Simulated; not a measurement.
Worked example: the barrier

An elementary step of CH4FNO2, singlet (CH₃NO₂ ([NH2][C]([O])[OH]) + HF → CH₃NO₂ ([NH2][C]([O])[OH]) + HF; bonds formed: H1–F7, O5–H6; bonds broken: H1–O2, H6–F7). “Start” is the structure reached by relaxing down from the saddle towards the reactants; PBE0-D4/def2-TZVP structures. The saddle:

| atom | x (Å) | y (Å) | z (Å) |
| --- | --- | --- | --- |
| H1 | -0.1743 | 0.3918 | -1.5965 |
| O2 | -0.2883 | -0.5442 | -1.0009 |
| C3 | -0.0079 | -0.1715 | 0.1879 |
| N4 | -0.0492 | -1.0678 | 1.1701 |
| O5 | 0.3109 | 1.0337 | 0.4644 |
| H6 | 0.2636 | 1.5449 | -0.5258 |
| F7 | 0.0745 | 1.6161 | -1.7709 |
| H8 | 0.1692 | -0.7859 | 2.1075 |
| H9 | -0.2985 | -2.0173 | 0.9641 |

Computed with an electronic-structure code (basis: def2-TZVPP and def2-QZVPP); correlated methods freeze the cores.

Energies in eV:

| quantity | saddle | start |
| --- | --- | --- |
| Hartree–Fock, triple zeta (X = 3) | -9360.48773 | -9361.13352 |
| Hartree–Fock, quadruple zeta (X = 4) | -9360.90055 | -9361.55251 |
| MP2 correlation, X = 3 | -30.51086 | -30.18383 |
| MP2 correlation, X = 4 | -32.96782 | -32.64304 |
| CCSD(T) correlation, X = 3 | -31.85940 | -31.56013 |

(1) Work out the barrier at the basis limit: extrapolate Hartree–Fock as E(X) = E∞ + A exp(−7.88 √X) and the MP2 correlation as E(X) = E∞ + B X^−2.97 (the exponents that Neese and Valeev fitted for def2-TZVPP and QZVPP), then add CCSD(T) − MP2 in triple zeta.

The T1 diagnostic stays at or below 0.015.

Results:

(1) Each step is linear, so take the differences first (saddle − start): Hartree–Fock 0.64579 (X = 3) and 0.65196 (X = 4); MP2 correlation -0.32703 and -0.32478; CCSD(T) correlation -0.29927.
Two points give E∞ = E(4) + w [E(4) − E(3)], with w = 1/(exp(7.88 (2 − √3)) − 1) = 0.1377 for Hartree–Fock and w = 1/((4/3)^2.97 − 1) = 0.7407 for the correlation.
Hartree–Fock: 0.65196 + 0.1377 × 0.00617 = 0.6528 eV.
MP2 correlation: -0.32478 + 0.7407 × 0.00225 = -0.3231 eV.
CCSD(T) − MP2: -0.29927 − (-0.32703) = 0.0278 eV.
Sum: 0.6528 + (-0.3231) + 0.0278 = 0.3575 eV, or 8.24 kcal/mol. Plain CCSD(T) in triple zeta gives 0.3465 eV, so the larger basis shifts the result by 0.0110 eV.

Labels in which every atom is bracketed show which atoms are joined, not bond orders.

For scale, one of the runs: CCSD(T)/def2-TZVPP, 211 basis functions, launched by `dft run in.yaml --threads 4 --pin off --events-out ev --progress --plain --max-ram 9574MiB`. Hardware: 4 CPU threads of an Arm Neoverse V1, shared host. Wall time 110 s; peak host memory 3.4 GiB.
